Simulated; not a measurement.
CaB6-type CaB6, treated with r²SCAN+rVV10 (plane waves, PAW).

Numerical settings: plane-wave cutoff 560 eV, 8×8×8 k mesh, Fermi–Dirac smearing 0.01 eV, scalar-relativistic PAW data made under PBE.

Properties against volume:

Shape and atoms are relaxed at each volume.

| V (Å³/atom) | P (GPa) | direct gap at Γ (eV) |
|---|---|---|
| 9.673 | 6.89 | 3.319 |
| 9.874 | 3.29 | 3.310 |
| 10.076 | 0.00 | 3.302 |
| 10.277 | -2.99 | 3.298 |
| 10.479 | -5.69 | 3.299 |

Γ is not where the bands come closest. On the Γ–X line near X, the sampled k points leave only 0.01 eV between them at the equilibrium volume. That is too little to tell a gap from a band crossing between the points, so CaB6 may be a semimetal at this level.

The program is a code for electronic structure.
